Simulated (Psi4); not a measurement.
# M06-L/def2-TZVPP run of H2O2 (hydrogen peroxide)

Aim: the vertical ionisation energy of H2O2 (hydrogen peroxide) at M06-L/def2-TZVPP, from 2 runs. 

Program for the calculation: Psi4 1.11.

**1. The system as given**

The species is H2O2 (4 atoms), meant as a singlet with charge 0. SMILES: `OO`. The shape is that of a PBE0-D4/def2-TZVP optimisation.

Bond lengths: O1–O2 1.426 Å, O1–H3 0.965 Å, O2–H4 0.965 Å. Angles: O1–O2–H4 101.1°, O2–O1–H3 101.1°.

**2. A single-point energy at M06-L/def2-TZVPP**

Contents of input.dat:

```
memory 1600 mb

molecule molecule1 {
  0 1
  O
  O 1 1.425554
  H 1 0.964977 2 101.08665
  H 2 0.964981 1 101.08205 3 113.39133
  symmetry c1
  no_reorient
  no_com
}

set {
  puream true
  e_convergence 1e-09
  d_convergence 1e-08
  scf_type pk
  dft_radial_points 99
  dft_spherical_points 590
}

e, wfn = energy("m06-l/def2-TZVPP", return_wfn=True)
oeprop(wfn, "QUADRUPOLE", "MAYER_INDICES", "DIPOLE", title="M06-L")
```

Started as:

```sh
$ psi4 input.dat output.dat -n 1
```

output.dat:

```text
[...]
  Running in c1 symmetry.
[...]
  Nuclear repulsion =   37.283116946774129
[...]
  Multiplicity = 1
[...]
  Nalpha       = 9
  Nbeta        = 9
[...]
    Number of basis functions: 90
[...]
   @RKS iter   1:  -151.47579814398267   -3.26347e-01   6.32009e-03 ADIIS/DIIS
[...]
   @RKS iter  11:  -151.58983387196238   -9.09495e-13   3.20754e-09 DIIS
[...]
    Orbital Energies [Eh]
    ---------------------
    Doubly Occupied:
       1A    -19.021551     2A    -19.021546     3A     -1.096410
       4A     -0.867626     5A     -0.505422     6A     -0.455790
       7A     -0.387118     8A     -0.280078     9A     -0.238935
[...]
  @RKS Final Energy:  -151.58983387196238
   => Energetics <=
    Nuclear Repulsion Energy =             37.2831169467741290
    One-Electron Energy =                -282.4277340789701611
    Two-Electron Energy =                 111.4149728805437718
    DFT Exchange-Correlation Energy =     -17.8601896203101482
    Empirical Dispersion Energy =           0.0000000000000000
    VV10 Nonlocal Energy =                  0.0000000000000000
    Total Energy =                       -151.5898338719623837
[...]
 Multipole Moments:
 ------------------------------------------------------------------------------------
     Multipole            Electronic (a.u.)      Nuclear  (a.u.)        Total (a.u.)
 ------------------------------------------------------------------------------------
 L = 1.  Multiply by 2.5417464519 to convert [e a0] to [Debye]
 Dipole X            :          0.1963738           -0.7662648           -0.5698910
 Dipole Y            :         -0.1290031            0.5034083            0.3744052
 Dipole Z            :          0.0000353           -0.0000663           -0.0000310
 Magnitude           :                                                    0.6818761
 L = 2.  Multiply by 1.3450342976 to convert [e a0^2] to [Debye ang]
 Quadrupole XX       :        -10.7118457            2.5804601           -8.1313856
 Quadrupole XY       :         -0.5814543            1.2439509            0.6624966
[...]
```

Run time: 22 s. Hardware: 1 thread of AMD EPYC 7B13 (Zen 3), shared host; peak memory 0.78 GiB.

**3. The doublet cation**

Contents of input.in:

```
memory 1600 mb

molecule mol {
  1 2
  O
  O 1 1.425554
  H 1 0.964977 2 101.08665
  H 2 0.964981 1 101.08205 3 113.39133
  units angstrom
  symmetry c1
}

set basis def2-TZVPP
set reference uks
set puream true
set e_convergence 1e-09
set d_convergence 1e-08
set scf_type pk
set dft_radial_points 99
set dft_spherical_points 590
set maxiter 200

energy_value, wavefunction = energy("m06-l", return_wfn=True)
oeprop(wavefunction, "LOWDIN_CHARGES", "WIBERG_LOWDIN_INDICES", "DIPOLE", title="M06-L")
```

Started as:

```sh
$ psi4 -n 1 input.in input.out
```

input.out:

```text
[...]
  Running in c1 symmetry.
[...]
  Nuclear repulsion =   37.283116946774129
[...]
  Multiplicity = 2
[...]
  Nalpha       = 9
  Nbeta        = 8
[...]
    Number of basis functions: 90
[...]
   @UKS iter   1:  -151.16000280668840   -1.05519e-02   2.66449e-03 ADIIS/DIIS
[...]
   @UKS iter  11:  -151.17806653973881   -3.12639e-12   2.65962e-09 DIIS
[...]
   @S^2 Observed:                7.537474639E-01
[...]
    Orbital Energies [Eh]
    ---------------------
    Alpha Occupied:
       1A    -19.464656     2A    -19.464649     3A     -1.511803
       4A     -1.277360     5A     -0.903640     6A     -0.841652
       7A     -0.801588     8A     -0.680384     9A     -0.672648
    Alpha Virtual:
      10A     -0.393266    11A     -0.229307    12A     -0.196098
      13A      0.064444    14A      0.074858    15A      0.128894
      16A      0.133684    17A      0.165656    18A      0.209165
      19A      0.241408    20A      0.250963    21A      0.301136
      22A      0.355938    23A      0.378972    24A      0.426712
      25A      0.492095    26A      0.576825    27A      0.912689
[...]
  @UKS Final Energy:  -151.17806653973881
   => Energetics <=
    Nuclear Repulsion Energy =             37.2831169467741290
    One-Electron Energy =                -275.2688240338870855
    Two-Electron Energy =                 104.2633360772609876
    DFT Exchange-Correlation Energy =     -17.4556955298868317
    Empirical Dispersion Energy =           0.0000000000000000
    VV10 Nonlocal Energy =                  0.0000000000000000
    Total Energy =                       -151.1780665397388077
[...]
 Multipole Moments:
 ------------------------------------------------------------------------------------
     Multipole            Electronic (a.u.)      Nuclear  (a.u.)        Total (a.u.)
 ------------------------------------------------------------------------------------
 L = 1.  Multiply by 2.5417464519 to convert [e a0] to [Debye]
 Dipole X            :          0.1372660           -0.7662648           -0.6289988
 Dipole Y            :         -0.0901671            0.5034083            0.4132412
 Dipole Z            :          0.0000207           -0.0000663           -0.0000457
 Magnitude           :                                                    0.7526007
[...]
```

Wall time 36 s (1 thread of AMD EPYC 7B13 (Zen 3), shared host); peak memory 0.79 GiB.

**4. Results**

At M06-L/def2-TZVPP:

```
                                          quantity          value
                        singlet H2O2: total energy  -151.58983 Eh
                       singlet H2O2: dipole moment         1.73 D
                         singlet H2O2: HOMO energy       -6.50 eV
                         singlet H2O2: LUMO energy       -0.02 eV
                       singlet H2O2: HOMO–LUMO gap        6.48 eV
                      doublet cation: total energy  -151.17807 Eh
doublet cation: HOMO energy (highest over α and β)      -17.36 eV
 doublet cation: LUMO energy (lowest over α and β)      -15.85 eV
                              doublet cation: ⟨S²⟩          0.754
vertical ionisation energy (to the doublet cation)      11.205 eV
```

In words: Removing an electron at fixed nuclei costs 11.20 eV (1081 kJ/mol). −ε(HOMO) before ionisation, 6.50 eV, is 4.70 eV below this ionisation energy.
